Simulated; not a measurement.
fcc Pd, treated with r²SCAN (PAW).

Settings: plane-wave cutoff 600 eV, 28×28×28 k mesh, Fermi–Dirac smearing 0.041 eV (set by the program), scalar-relativistic PAW data made under PBE.

Computed at the level's own relaxed cell.

Hill averages of the elastic tensor: K = 184.5 GPa, G = 39.5 GPa. Volume 14.925 Å³/atom, mean atomic mass 106.420 u.

Q: Work out the density, the sound velocities of a polycrystal and the elastic Debye temperature, and Pugh's ratio at this level.

A: ρ = 1.66054 × 106.420/14.925 = 11.840 g/cm³. v_l = √[(K + 4G/3)/ρ] = 4.476 km/s and v_t = √(G/ρ) = 1.827 km/s. The mean follows from 3/v_m³ = 1/v_l³ + 2/v_t³: v_m = 2.068 km/s. Θ_D = (ħ/k_B) v_m (6π²/V)^(1/3) = 76.38 K Å s/km × 2.068 × 1.5831 Å⁻¹ = 250 K, counting all atoms of the cell. K/G = 4.67, to be set beside Pugh's rough bound of 1.75 between brittle and ductile metals.
